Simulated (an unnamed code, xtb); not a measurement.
Pulling on the Si1–H2 bond in SiH4 (SMILES [SiH4]) (multiplicity 1 held, fragments rigid). Energies count from the point at 1.480 Å.
Geometry at that point (charge 0, multiplicity 1):
```xyz
5

Si     0.000     0.000     0.000
H     -0.184    -1.146    -0.918
H     -0.739     1.172    -0.521
H      1.440     0.328     0.098
H     -0.518    -0.354     1.341
```

U- levels take the lowest unrestricted solution at each point, which mixes spins at long bonds. Active spaces are followed from a long bond inwards. Curves can end on different states.

Cores are frozen in the correlated methods.

Run with the unnamed code (Gaussian orbitals); xtb for the GFN methods. Each number belongs to the level named beside it. The GFN methods have no spin term and hold the electronic entropy of 300 K.

Energies in kcal/mol.

```tsv
R (Å)	GFN2-xTB	U-B3LYP/cc-pV(T+d)Z	CASSCF(2,2)/cc-pV(T+d)Z	FIC-MRCISD+Q on CASSCF(2,2)/cc-pV(T+d)Z
1.184	36.9	28.9	31.6	___
1.332	4.9	5.6	6.9	5.7
1.480	0.0	0.0	0.0	0.0
1.628	4.1	3.7	2.6	3.8
1.776	11.3	12.1	10.0	12.3
1.998	24.3	28.3	24.6	___
2.220	38.5	45.2	39.6	___
2.590	60.6	70.2	60.1	67.6
2.961	78.0	84.6	73.4	82.1
3.405	91.8	91.6	81.2	90.7
3.997	100.6	94.4	84.5	94.4
4.737	103.5	95.2	85.3	95.2
```

**Question.** Fill in the missing entries.

**Answer.** 
- 1.184, FIC-MRCISD+Q on CASSCF(2,2)/cc-pV(T+d)Z: 29.4
- 2.220, FIC-MRCISD+Q on CASSCF(2,2)/cc-pV(T+d)Z: 44.9
- 1.998, FIC-MRCISD+Q on CASSCF(2,2)/cc-pV(T+d)Z: 28.5

Doubts at one or more of the structures used: a spin-contaminated determinant (U-B3LYP/cc-pV(T+d)Z).

The unnamed code is an electronic-structure program.
